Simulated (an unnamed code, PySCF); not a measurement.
Molecule: CH4BO2 (charge 0, doublet). It need not be the lowest isomer of its formula. SMILES: CB([O])O
Coordinates optimised at B3LYP-D3(BJ)/def2-TZVP (unnamed code):
```xyz
8

C     -1.4134    -0.2907    -0.0298
B      0.1428     0.0719    -0.0105
O      0.4027     1.3279    -0.3869
O      1.1335    -0.7972     0.3511
H     -1.7129    -0.5948     0.9770
H     -2.0506     0.5322    -0.3461
H     -1.5670    -1.1312    -0.7122
H      0.8071    -1.6667     0.5990
```
Charge 0, spin multiplicity 2.


Quantity: enthalpy of formation at 298 K (from the atomisation energy, B3LYP-D3(BJ)/def2-TZVP harmonic zero-point and thermal terms from PySCF, and the atoms' enthalpies of formation in the G2/97 table, which holds older values for B and Si; no spin-orbit terms, and no core term in the frozen-core levels), in eV. Valence correlation only, unless marked. Open shells are spin-unrestricted. Spin-orbit coupling is left out. No relativistic terms. The coupled-cluster limit lacks core correlation, which all-electron functionals hold. CBS marks a two-point X^-3 extrapolation of the correlation energy; Hartree-Fock from the larger set.

```csv
level,program,enthalpy of formation at 298 K (eV)
r2SCANh/def2-TZVPD,unnamed code,-4.70
HSE06-D3(BJ)/def2-TZVPD,unnamed code + dftd3,-4.78
```

Q: Predict the CCSD(T)/CBS(aug-cc-pVTZ,aug-cc-pVQZ) result (unnamed code).

A: -4.55 eV
